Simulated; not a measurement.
Input:

Input:
```yaml
crystal:
  periodic: [false, false, false]
  atoms:
    - {symbol: O, position_ang: [0.02020823, 1.01983024, 0.03651820]}
    - {symbol: H, position_ang: [-0.91858206, 1.34752059, 0.03195986]}
    - {symbol: Cl, position_ang: [0.04452448, -0.55918603, -0.01906502]}
basis:
  gaussian:
    orbitals: def2-TZVPD
hamiltonian:
  xc: {name: SVWN5}
total_charge: 1
magnetization: {spin_polarized: true, initial_magnetization: 1}
output: {forces: true}
```

Predict the final energy.

-533.59015 Eh (SVWN5/def2-TZVPD). The basis has 95 functions.
